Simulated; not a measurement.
Born–Oppenheimer molecular dynamics of C5H13N (19 atoms, charge 0, multiplicity 1). It starts from a relaxed structure.

Level of theory: RKS B3LYP/STO-3G.

```json
{
  "ensemble": "NVT, Langevin thermostat",
  "time step": "4 fs",
  "steps asked": "100",
  "set temperature": "1000 K",
  "friction": "0.005 /fs",
  "seed": "415932"
}
```

First frame:

```xyz
19
Properties=species:S:1:pos:R:3
C 1.085 -1.708 -1.652
C 1.765 -0.676 -0.706
C 0.866 -0.235 0.495
C -0.387 0.590 0.065
C -1.231 1.054 1.292
N -2.408 1.901 0.824
H 0.785 -2.608 -1.094
H 1.782 -2.011 -2.449
H 0.189 -1.280 -2.126
H 2.058 0.216 -1.286
H 2.692 -1.120 -0.302
H 0.540 -1.131 1.054
H 1.475 0.376 1.184
H -1.025 -0.017 -0.599
H -0.070 1.481 -0.504
H -1.539 0.163 1.884
H -0.611 1.691 1.951
H -3.042 1.217 0.315
H -2.965 2.093 1.709
```

(1) What does the run give?

(2) What happens to the structure?

(3) How do temperature and energy run in time?

Answers

(1) The calculation hadn't finished when its time ran out.

```json
{
 "steps done": "14",
 "time covered": "56 fs",
 "mean temperature over the second half": "6294244 K",
 "spread of the potential energy over the second half": "1214.1 meV per atom",
 "mean potential energy of the second half above the start": "6996.9 meV per atom"
}
```

The temperature shot up to 8.6e+06 K, far beyond the bath's, so the integration failed: the time step of 4 fs is too long for the fastest motions that this run met, and the later frames carry no physical meaning.

(2) Parted: C1–C2 1.56 → 59.45 Å, C1–H7 1.10 → 132.44 Å, C1–H8 1.10 → 73.92 Å, C1–H9 1.10 → 89.39 Å, C2–C3 1.56 → 22.74 Å, C2–H10 1.10 → 16.54 Å. It ends as C + C + C + C + C + H + H + H + H + H + H + H + H + H + H + H + H + H + N. Pairs count as bonded within 1.25 times the sum of covalent radii (0.12 Å more for H–H). The details hang on the random start.

(3) 
```json
{"time (fs)": "0.0", "T (K)": "947", "potential energy less start (eV)": "0.000"}
{"time (fs)": "4.0", "T (K)": "1184", "potential energy less start (eV)": "4.609"}
{"time (fs)": "8.0", "T (K)": "38415", "potential energy less start (eV)": "36.201"}
{"time (fs)": "12.0", "T (K)": "196693", "potential energy less start (eV)": "66.373"}
{"time (fs)": "16.0", "T (K)": "327028", "potential energy less start (eV)": "91.143"}
{"time (fs)": "20.0", "T (K)": "615967", "potential energy less start (eV)": "132.242"}
{"time (fs)": "24.0", "T (K)": "869280", "potential energy less start (eV)": "103.610"}
{"time (fs)": "28.0", "T (K)": "832041", "potential energy less start (eV)": "107.578"}
{"time (fs)": "32.0", "T (K)": "2783469", "potential energy less start (eV)": "190.352"}
{"time (fs)": "36.0", "T (K)": "8583932", "potential energy less start (eV)": "119.079"}
{"time (fs)": "40.0", "T (K)": "8247662", "potential energy less start (eV)": "122.444"}
{"time (fs)": "44.0", "T (K)": "7927296", "potential energy less start (eV)": "130.778"}
{"time (fs)": "48.0", "T (K)": "7623251", "potential energy less start (eV)": "131.552"}
{"time (fs)": "52.0", "T (K)": "7321041", "potential energy less start (eV)": "131.325"}
{"time (fs)": "56.0", "T (K)": "7035260", "potential energy less start (eV)": "130.422"}
```

Run time: 9.7 min on 1 CPU thread of a shared host.
